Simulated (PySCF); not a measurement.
Stepwise substitution at one centre (C F-H). Isolated molecules, 0 K electronic values unless said otherwise. Strings in code marks are SMILES.

Computed with B3LYP-D3(BJ)/def2-TZVP run with PySCF. All candidates: neutral, multiplicity 1. B3LYP has the VWN-RPA correlation part, as in Gaussian. Delta-SCF ions had no search for a lower state. Excitations are Tamm–Dancoff values on a coarser integration grid. The basis has no diffuse functions, so Rydberg states are missing or too high.

```
Quantity                                  Result
--------------------------------------  --------
HOMO–LUMO gap                           10.86 eV
vertical ionisation energy (Delta-SCF)  13.03 eV
T1 excitation (TDA)                      9.01 eV
```

Question: Say which member has these values.
A. `CF`
B. `FC(F)F`
C. `FCF`

Answer: A, `CF`. The others give `FCF`: 11.08 eV, 13.00 eV, 9.31 eV; `FC(F)F`: 12.67 eV, 14.38 eV, 10.68 eV
